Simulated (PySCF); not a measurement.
# cyanoketene: proton affinities at several levels

Structure: `N#CC=C=O` (C3HNO). Optimised structure (Å), atoms numbered from 1:
```
N     2.2757   -0.6725    0.0246
C     1.2290   -0.1796    0.1163
C    -0.0430    0.4304    0.2318
C    -1.1663   -0.2480    0.0132
O    -2.1513   -0.8148   -0.1691
H    -0.1406    1.4851    0.5069
```

All levels share the PBE0-D3(BJ)/def2-SVP structures and the PBE0-D3(BJ)/def2-SVP thermal terms; only the single-point energies (PySCF) change. Values are proton affinities (298 K, kJ/mol).

At r2SCAN-D3(BJ)/def2-TZVP (grid 3, conv 1e-10, max cycle 100):
```tsv
quantity	value
N1	803
C3	694
O5	560
```

Question: What does ωB97X-D3(BJ)/def2-TZVP give?

Answer: N1: 804 (change 0); C3: 718 (change 24); O5: 566 (change 6).

Caveats: protonation at a multiple bond is drawn as the open cation; a hydrogen-bridged form may lie lower, and the ion may have rearranged by a hydride shift.

Differences come from unrounded values, so a last digit can differ from that of the printed terms.

Run times: of two timed runs behind this (inputs of 6 atoms), the shorter took 2 min of wall time and the longer 4.2 min, on one thread of Arm Neoverse V1. The hosts were shared with other jobs.
